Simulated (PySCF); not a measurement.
One of the candidates below gave these computed data.

All candidates are C3H6O2.

- 13C NMR: chemical shifts (computed TMS as zero) by class: 183.7 (1 C), 28.7 (1 C), 10.4 (1 C) ppm [GIAO B3LYP/pcSseg-2]
- UV, first state: lowest singlet excitation: 5.97 eV (208 nm, f = 0.000) [TDDFT CAM-B3LYP/def2-SVPD]
- Dipole: 1.70 D [CAM-B3LYP/def2-SVPD]
- Couplings: largest of the computed one-bond spin–spin couplings (means over like bonds): 13C–1H +134.8 (×3), 13C–1H +131.4 (×2), 17O–1H -74.5, 13C–13C +58.8, 13C–13C +40.3, 17O–13C +33.6, 17O–13C +30.6 Hz [B3LYP/pcJ-1, spin–dipole term left out]
- Valence photoelectron: vertical ionisation energy: 10.80 eV [ΔSCF CAM-B3LYP/def2-SVPD]
- UV, strongest line: among the 10 lowest singlet transitions: S5 at 8.89 eV (139 nm, f = 0.118) [TDDFT CAM-B3LYP/def2-SVPD]
- 1H NMR: chemical shifts (computed TMS as zero) by class: 5.77 (1 H), 2.37 (2 H), 1.08 (3 H) ppm [GIAO B3LYP/pcSseg-2]
- XPS: C1s 290.9, C1s 291.4, C1s 294.9, O1s 538.0, O1s 540.1 eV [ΔSCF SCAN, pcX-2 on the ionised atom, pcseg-1 elsewhere, spin-free X2C]
- Rotational structure: rotational constants A, B, C: 10.263, 3.846, 2.898 GHz [PBE0-D3(BJ)/def2-SVP]

Gas-phase values; electronic properties from PySCF, density fitting. Levels stand in brackets. Isolated species at its PBE0-D3(BJ)/def2-SVP geometry (one conformer only). NMR classes are plain means over equivalent atoms (diastereotopic ones count apart unless rotation or inversion swaps them), as if these changed places fast.

Question: Which candidate is it?
A. `OC[C@H]1CO1`
B. `COC(C)=O`
C. `CCC(=O)O`
D. `OC1COC1`

Answer: C. It is `CCC(=O)O`. Numbering: `[CH3:1][CH2:2][C:3](=[O:4])[OH:5]`. Its formula, C3H6O2, gives 1 degree of unsaturation: 0 rings and 1 π bond in the structure found. 3 carbons fall into 3 classes; from least to most shielded: carboxylic acid carbon [C3] (183.7 ppm), sp3 carbon next to a carbonyl [C2] (28.7 ppm), methyl carbon [C1] (10.4 ppm). Hydrogen classes from least to most shielded: 1 H on an acid hydroxyl oxygen, O5 (5.77 ppm), 2 H on an sp3 carbon next to a carbonyl, C2 (2.37 ppm), 3 H on a methyl carbon, C1 (1.08 ppm). The couplings run between: +134.8 Hz, methyl carbon [C1] and its hydrogen (with 2 like pairs); +131.4 Hz, sp3 carbon next to a carbonyl [C2] and its hydrogen (with 1 like pair); -74.5 Hz, acid hydroxyl oxygen [O5] and its hydrogen; +58.8 Hz, sp3 carbon next to a carbonyl [C2] and carboxylic acid carbon [C3]; +40.3 Hz, methyl carbon [C1] and sp3 carbon next to a carbonyl [C2]; +33.6 Hz, acid hydroxyl oxygen [O5] and carboxylic acid carbon [C3]; +30.6 Hz, acid carbonyl oxygen [O4] and carboxylic acid carbon [C3]. The core levels belong to: C1s 290.9 eV, methyl carbon [C1]; C1s 291.4 eV, sp3 carbon next to a carbonyl [C2]; C1s 294.9 eV, carboxylic acid carbon [C3]; O1s 538.0 eV, acid carbonyl oxygen [O4]; O1s 540.1 eV, acid hydroxyl oxygen [O5]. The first electron is taken from the HOMO, whose largest Löwdin shares are 0.66 on the acid carbonyl oxygen, 0.11 on the acid hydroxyl oxygen, 0.09 on the sp3 carbon next to a carbonyl and 0.09 on the carboxylic acid carbon. The optimised geometry has point group Cs and is an asymmetric top.

The others, at the same levels:
- `OC1COC1` fails: its computed core binding energies are C1s 292.2 (×2), C1s 292.5, O1s 538.4, O1s 539.2 eV, rotational constant A is 11.010 GHz (against 10.263 GHz) and smallest rotational constant is 3.652 GHz (against 2.898 GHz).
- `COC(C)=O` fails: its computed core binding energies are C1s 291.3, C1s 292.6, C1s 294.6, O1s 537.7, O1s 539.5 eV, vertical ionisation energy is 10.62 eV (against 10.80 eV) and strongest line among the 10 lowest singlet transitions is S3 at 8.25 eV (150 nm, f = 0.137) (against S5 at 8.89 eV).
- `OC[C@H]1CO1` fails: its computed core binding energies are C1s 292.4, C1s 292.5, C1s 292.5, O1s 538.7, O1s 538.9 eV, rotational constant A is 13.991 GHz (against 10.263 GHz) and smallest rotational constant is 3.134 GHz (against 2.898 GHz).

Each candidate is one conformer, not necessarily the lowest. Dipoles, sizes and rotational constants follow the conformer. The torsions of the flexible species, by atom-mapped SMILES:
- `[CH3:1][CH2:2][C:3](=[O:4])[OH:5]`: C1–C2–C3–O4 1°, H–O5–C3–C2 180°
- `[OH:1][CH:2]1[CH2:3][O:4][CH2:5]1`: H–O1–C2–C3 50°
- `[CH3:1][O:2][C:3]([CH3:4])=[O:5]`: C1–O2–C3–C4 179°
- `[OH:1][CH2:2][C@H:3]1[CH2:4][O:5]1`: O1–C2–C3–C4 -137°, H–O1–C2–C3 56°

Run times: 11 timed runs behind this (inputs of 11 atoms) took 19 to 51 s of wall time each (median 33 s), on one thread (processor not recorded). For example: B3LYP/pcJ-1 indirect spin-spin coupling, 19 s; PBE0-D3(BJ)/def2-SVP geometry optimisation (3 runs), 24 to 47 s each; B3LYP/pcSseg-2 NMR shielding, 37 s; TDDFT CAM-B3LYP/def2-SVPD (2 runs), 47 to 51 s each. Each time covers all that its run computed.
